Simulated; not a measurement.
The input, for the program:

```yaml
crystal:
  periodic: [false, false, false]
  atoms:
    - {symbol: Be, position_ang: [0.692068, 0.000000, 1.815503]}
    - {symbol: Mg, position_ang: [-0.271999, 0.000000, -0.582688]}
    - {symbol: H, position_ang: [0.370957, 0.000000, -2.182093]}
basis:
  gaussian: {orbitals: cc-pVDZ}
magnetization: {spin_polarized: false, initial_magnetization: 1}
correlation: {method: mp2, frozen_orbitals: {Be: 20}}
scf: {lower_state_search: light}
```

```sh
$ dft run in.yaml --threads 1 --pin off --events-out ev --progress --plain --max-ram 2393MiB
```

Problem. What does the program do with this input?

Solution. Refused. The input was made wrong on purpose (wrong frozen-orbital counts), so the run isn't a sound calculation of what was asked.
```
Error: "frozen_orbitals" has no count for Mg
```

The MP2/cc-pVDZ run behind this (3 atoms in its input) lasted 0.06 s of wall time on one thread of AMD EPYC 7B13. The host was shared, so the time is rough. The program was a development build.
